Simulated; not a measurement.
One group Y is varied and pulled off as a radical: Y-Bi(OH)2. All species are isolated molecules in the gas phase. Each species was relaxed from one start; no search for lower structures was made at this level. In the def2 sets, heavy atoms carry core potentials. Strings in code marks are SMILES. Quantity: electronic energy of homolysis of the metal–ligand bond (relaxed doublet parts, no counterpoise, zero-point or spin–orbit term). Level 1: PBE-D3(BJ)/def2-TZVP // PBE0-D3(BJ)/def2-SVP. Level 2: CAM-B3LYP-D3(BJ)/def2-TZVP // PBE0-D3(BJ)/def2-SVP.

| case | level 1 (kcal/mol) | level 2 (kcal/mol) |
|---|---|---|
| allyl: `C=C[CH2][Bi]([OH])[OH]` | 42.5 | withheld |
| tert-butyl: `C[C](C)(C)[Bi]([OH])[OH]` | 49.1 | 46.0 |
| isopropyl: `C[CH](C)[Bi]([OH])[OH]` | 50.4 | 46.9 |
| n-butyl: `CCC[CH2][Bi]([OH])[OH]` | 54.6 | 50.9 |
| but-3-enyl: `C=CC[CH2][Bi]([OH])[OH]` | 54.8 | 51.1 |
| methyl: `[CH3][Bi]([OH])[OH]` (O–Bi–O–H torsion 65°, O–Bi–O–H torsion -65°) | 58.8 | 54.8 |
| vinyl: `C=[CH][Bi]([OH])[OH]` | 65.1 | 62.1 |
| phenyl: `[OH][Bi]([OH])[c]1ccccc1` | 65.3 | 63.0 |

Task: Fit level 2 = a + b·x to the 7 complete rows by least squares, with x = level 1 in kcal/mol. Give a, b and the rms residual, and predict the withheld value.

Result: Means of the 7 rows: x̄ = 56.871, ȳ = 53.543 kcal/mol. Σ(x − x̄)² = 254.19 and Σ(x − x̄)(y − ȳ) = 265.22, so b = 1.043 and a = ȳ − b·x̄ = -5.77 kcal/mol. The rms residual is 0.46 kcal/mol. At x = 42.5 the line gives 38.6 kcal/mol, outside the range of the fitted rows. The run for allyl: `C=C[CH2][Bi]([OH])[OH]` gave 38.7 kcal/mol, so the line is off by 0.1 kcal/mol, within twice the rms residual.

Codes: unnamed code.
